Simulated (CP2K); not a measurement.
# MNDO run of C2H5F2NO (SMILES NCC(O)(F)F)

Aim: the energy difference between two shapes of C2H5F2NO at MNDO, from 2 runs. 

Program for the calculation: CP2K 2026.2.

2 further runs of the same task are left out: 2 set aside as unsound or not needed.

## 1. The system as given

C2H5F2NO: 11 atoms, total charge 0, spin state singlet. SMILES: `NCC(O)(F)F`. The shape comes from a force field and isn't a relaxed structure. This is one conformer, not always the lowest.

Bond lengths: N1–C2 1.508 Å, C2–C3 1.568 Å, C3–O4 1.309 Å, C3–F5 1.358 Å, C3–F6 1.370 Å, N1–H7 1.042 Å, N1–H8 0.971 Å, C2–H9 1.130 Å, C2–H10 1.100 Å, O4–H11 0.967 Å. Some angles: N1–C2–C3 115.4°, C2–C3–O4 110.5°, C2–C3–F5 108.9°, C2–C3–F6 109.5°, O4–C3–F5 109.7°, O4–C3–F6 110.2°, F5–C3–F6 108.0°, N1–C2–H9 108.4°, N1–C2–H10 108.4°, C3–C2–H9 108.4°.

## 2. Energy and forces at MNDO

molecule.xyz reads:

```xyz
11

N      0.488400    -1.347800    -0.458300
C      0.544000    -0.116600     0.410400
C     -0.554200     0.964100     0.118500
O     -1.750300     0.438500     0.207200
F     -0.362500     1.458100    -1.131500
F     -0.425500     1.999500     1.007100
H      0.648400    -1.007500    -1.429900
H      1.231300    -1.934700    -0.241400
H      0.452700    -0.436400     1.489900
H      1.546400     0.327000     0.320700
H     -1.753100    -0.401200    -0.272200
```

molecule.inp reads:

```
&GLOBAL
 PROJECT_NAME molecule
 RUN_TYPE ENERGY_FORCE
 PRINT_LEVEL MEDIUM
&END GLOBAL

&FORCE_EVAL
 METHOD Quickstep
 &DFT
  &QS
   METHOD MNDO
   EPS_DEFAULT 1.0E-10
   &SE
    &COULOMB
     CUTOFF [angstrom] 50
     RC_RANGE [angstrom] 0
    &END COULOMB
    &EXCHANGE
     CUTOFF [angstrom] 50
     RC_RANGE [angstrom] 0
    &END EXCHANGE
   &END SE
  &END QS
  &POISSON
   PERIODIC NONE
   POISSON_SOLVER ANALYTIC
  &END POISSON
  &SCF
   SCF_GUESS ATOMIC
   EPS_SCF 1.0E-07
   MAX_SCF 40
   &OT
    MINIMIZER DIIS
    PRECONDITIONER FULL_ALL
   &END OT
   &OUTER_SCF
    EPS_SCF 1.0E-07
    MAX_SCF 5
   &END OUTER_SCF
  &END SCF
  &PRINT
   &MOMENTS
    PERIODIC F
    REFERENCE COM
    MAX_MOMENT 1
   &END MOMENTS
   &MO_CUBES
    NLUMO 1
    NHOMO -1
    WRITE_CUBE F
   &END MO_CUBES
   &HIRSHFELD OFF
   &END HIRSHFELD
  &END PRINT
 &END DFT
 &SUBSYS
  &CELL
   ABC 15.3 15.9 14.9
   PERIODIC NONE
  &END CELL
  &TOPOLOGY
   COORD_FILE_NAME molecule.xyz
   COORD_FILE_FORMAT XYZ
   &CENTER_COORDINATES
   &END CENTER_COORDINATES
  &END TOPOLOGY
 &END SUBSYS
 &PRINT
  &FORCES ON
  &END FORCES
 &END PRINT
&END FORCE_EVAL
```

Started as:

```sh
$ OMP_NUM_THREADS=1 cp2k.psmp molecule.inp > molecule.out
```

What it wrote:

```text
CP2K| version string:                                       CP2K version 2026.2
 CP2K| Input file name                                              molecule.inp

 GLOBAL| Basis set file name                                           BASIS_SET
 GLOBAL| Potential file name                                           POTENTIAL
 GLOBAL| Coordinate file name                                       molecule.xyz
 GLOBAL| Method name                                                        CP2K
 GLOBAL| Project name                                                   molecule
 GLOBAL| Run type                                                   ENERGY_FORCE
 GLOBAL| FFT library                                                       FFTW3
 GLOBAL| Diagonalization library                                       ScaLAPACK
 GLOBAL| Global print level                                               MEDIUM
 GLOBAL| Total number of message passing processes                             1
 GLOBAL| Number of threads for this process                                    1
 GLOBAL| CPU model name                          Intel(R) Xeon(R) Platinum 8488C

 CELL| Volume [angstrom^3]:                                          3624.723000
 CELL| Vector a [angstrom]:      15.300     0.000     0.000   |a| =    15.300000
 CELL| Vector b [angstrom]:       0.000    15.900     0.000   |b| =    15.900000
 CELL| Vector c [angstrom]:       0.000     0.000    14.900   |c| =    14.900000
 CELL| Angle (b,c), alpha [degree]:                                    90.000000
 CELL| Angle (a,c), beta  [degree]:                                    90.000000
 CELL| Angle (a,b), gamma [degree]:                                    90.000000
 CELL| Numerically orthorhombic:                                             YES
 CELL| Periodicity                                                          NONE

 GENERATE|  Preliminary Number of Bonds generated:                             0
 GENERATE|  Achieved consistency in connectivity generation.

                                   2008 - 2015

 SEMIEMPIRICAL|                             Coulomb Integral cutoff/taper values
 SEMIEMPIRICAL| Cutoff [a.u.]                                             94.486
 SEMIEMPIRICAL| Taper  [a.u.]                                             94.486
 SEMIEMPIRICAL| Range  [a.u.]                                              0.000

 SEMIEMPIRICAL|                            Exchange Integral cutoff/taper values
 SEMIEMPIRICAL| Cutoff [a.u.]                                             94.486
 SEMIEMPIRICAL| Taper  [a.u.]                                             94.486
 SEMIEMPIRICAL| Range  [a.u.]                                              0.000

 ATOMIC KIND INFORMATION

  1. Atomic kind: N                                     Number of atoms:       1

     Orbital Basis Set                                           Nitrogen_STO-6G

       Number of orbital shell sets:                                           2
       Number of orbital shells:                                               2
       Number of primitive Cartesian functions:                               12
       Number of Cartesian basis functions:                                    4
       Number of spherical basis functions:                                    4
       Norm type:                                                              2

     AE Potential information for                                       Nitrogen
       Gaussian exponent of the core charge distribution:               3.555556
       Electronic configuration (s p d ...):                       2   3   0   0

  2. Atomic kind: C                                     Number of atoms:       2

     Orbital Basis Set                                             Carbon_STO-6G

       Number of orbital shell sets:                                           2
       Number of orbital shells:                                               2
       Number of primitive Cartesian functions:                               12
       Number of Cartesian basis functions:                                    4
       Number of spherical basis functions:                                    4
       Norm type:                                                              2

     AE Potential information for                                         Carbon
       Gaussian exponent of the core charge distribution:               3.373250
       Electronic configuration (s p d ...):                       2   2   0   0

  3. Atomic kind: O                                     Number of atoms:       1

     Orbital Basis Set                                             Oxygen_STO-6G

       Number of orbital shell sets:                                           2
       Number of orbital shells:                                               2
       Number of primitive Cartesian functions:                               12
       Number of Cartesian basis functions:                                    4
       Number of spherical basis functions:                                    4
       Norm type:                                                              2

     AE Potential information for                                         Oxygen
       Gaussian exponent of the core charge distribution:               3.753049
       Electronic configuration (s p d ...):                       2   4   0   0

  4. Atomic kind: F                                     Number of atoms:       2

     Orbital Basis Set                                           Fluorine_STO-6G

[... 102 lines left out ...]
  eps_taylor     :   0.10000E-15                  max_taylor     :             4
  ----------------------------------- OT ---------------------------------------

  Step     Update method      Time    Convergence         Total energy    Change
  ------------------------------------------------------------------------------
     1 OT DIIS     0.15E+00    0.0     0.35892285       -58.0562086169 -5.81E+01
     2 OT DIIS     0.15E+00    0.0     0.25503128       -62.9288130072 -4.87E+00
     3 OT DIIS     0.15E+00    0.0     0.19208525       -64.3753665239 -1.45E+00
[... 36 lines of this table left out ...]
    40 OT DIIS     0.15E+00    0.0     0.00019236       -66.7269544250 -2.93E-06

  Leaving inner SCF loop after reaching    40 steps.

  Core-core repulsion energy [eV]:                           3771.66599696362618
  Core Hamiltonian energy [eV]:                             -3014.51084975671847
  Two-electron integral energy [eV]:                        -5145.77583528834839
  Electronic energy [eV]:                                   -5587.39876740089221

  Total energy [eV]:                                        -1815.73277043726671

  Atomic reference energy [eV]:                              1809.57378687198093
  Heat of formation [kcal/mol]:                              -142.02954635612790

  outer SCF iter =    1 RMS gradient =   0.19E-03 energy =        -66.7269544250

  ----------------------------------- OT ---------------------------------------
  Minimizer      : DIIS                : direct inversion
                                         in the iterative subspace
                                         using   7 DIIS vectors
                                         safer DIIS on
  Preconditioner : FULL_ALL            : diagonalization, state selective
  Precond_solver : DEFAULT
  stepsize       :    0.15000000                  energy_gap     :    0.08000000
  eps_taylor     :   0.10000E-15                  max_taylor     :             4
  ----------------------------------- OT ---------------------------------------

  Step     Update method      Time    Convergence         Total energy    Change
  ------------------------------------------------------------------------------
     1 OT DIIS     0.15E+00    0.0     0.00044248       -66.7269569748 -2.55E-06
     2 OT DIIS     0.15E+00    0.0     0.00025771       -66.7269697495 -1.28E-05
     3 OT DIIS     0.15E+00    0.0     0.00004112       -66.7269764732 -6.72E-06
[... 4 lines of this table left out ...]
     8 OT DIIS     0.15E+00    0.0     0.00000003       -66.7269766752 -2.25E-12

  *** SCF run converged in     8 steps ***

  Core-core repulsion energy [eV]:                           3771.66599696362618
  Core Hamiltonian energy [eV]:                             -3014.47286035672096
  Two-electron integral energy [eV]:                        -5145.85302500392845
  Electronic energy [eV]:                                   -5587.39937285868564

  Total energy [eV]:                                        -1815.73337589505900

  Atomic reference energy [eV]:                              1809.57378687198093
  Heat of formation [kcal/mol]:                              -142.04350854561517

  outer SCF iter =    2 RMS gradient =   0.27E-07 energy =        -66.7269766752
  outer SCF loop converged in   2 iterations or   48 steps

 POPULATION ANALYSIS

  # Atom   Element   Kind        Atomic population                    Net charge
       1      N         1                 5.273987                     -0.273987
       2      C         2                 4.004550                     -0.004550
       3      C         2                 3.459285                      0.540715
[... 7 lines of this table left out ...]
      11      H         5                 0.759951                      0.240049
 # Total charge                          38.000000                      0.000000

 SE_DIPOLE| Dipole type                                             non-periodic
 SE_DIPOLE| Moment [a.u.]          -0.81722430       1.00930005       0.13953522
 SE_DIPOLE| Moment [Debye]         -2.07717678       2.56538460       0.35466312
 SE_DIPOLE| Derivative [a.u.]       0.00000000       0.00000000       0.00000000

 *** WARNING in qs_scf_post_se.F:140 :: Printing of MO cube files not ***
 *** implemented for Semi-Empirical method.                           ***

 ENERGY| Total FORCE_EVAL ( QS ) energy [hartree]            -66.726976675152912

 FORCES| Atomic forces [hartree/bohr]
 FORCES|   Atom     x               y               z               |f|
 FORCES|      1 -3.11793078E-02  6.23631747E-02 -1.67764830E-02   7.17130754E-02
 FORCES|      2  3.22161148E-02 -4.95162430E-02  1.01005110E-02   5.99312664E-02
 FORCES|      3  1.05900365E-01  4.10027276E-02  5.75402279E-03   1.13706727E-01
[... 8 lines of this table left out ...]
 FORCES| Sum     1.01307851E-15 -2.15799600E-15 -3.32893435E-15
 FORCES| Total atomic force                                       4.09451813E-15

 MEMORY| Estimated peak process memory [MiB]                                 188

 -------------------------------------------------------------------------------
 ----                             MULTIGRID INFO                            ----
 -------------------------------------------------------------------------------
 total grid count     :          2970              cutoff [a.u.]            1.00

 -------------------------------------------------------------------------------
 -                                                                             -
 -                                T I M I N G                                  -
 -                                                                             -
 -------------------------------------------------------------------------------
 SUBROUTINE                       CALLS  ASD         SELF TIME        TOTAL TIME
                                MAXIMUM       AVERAGE  MAXIMUM  AVERAGE  MAXIMUM
 CP2K                                 1  1.0    0.004    0.004    0.350    0.350
 qs_forces                            1  2.0    0.000    0.000    0.340    0.340
 qs_energies                          1  3.0    0.000    0.000    0.338    0.338
 scf_env_do_scf                       1  4.0    0.000    0.000    0.335    0.335
 scf_env_do_scf_inner_loop           48  5.0    0.002    0.002    0.325    0.325
 qs_scf_new_mos                      48  6.0    0.000    0.000    0.294    0.294
 qs_scf_loop_do_ot                   48  7.0    0.000    0.000    0.293    0.293
 ot_scf_mini                         48  8.0    0.000    0.000    0.280    0.280
 dbcsr_multiply_generic            1044 11.3    0.014    0.014    0.251    0.251
 ot_mini                             48  9.0    0.000    0.000    0.186    0.186
 qs_ot_get_derivative                48 10.0    0.000    0.000    0.146    0.146
 make_m2s                          2088 12.3    0.008    0.008    0.127    0.127
 qs_ot_get_derivative_diag           39 11.0    0.000    0.000    0.095    0.095
 make_images                       2088 13.3    0.018    0.018    0.078    0.078
 qs_ot_get_p                         50  8.9    0.000    0.000    0.071    0.071
 -------------------------------------------------------------------------------

 -------------------------------------------------------------------------------
```

It took 1.5 s on 1 thread of Intel Xeon Platinum 8488C (Sapphire Rapids), shared host; peak memory 0.19 GiB.

(Part 1 of 2 ends here.)
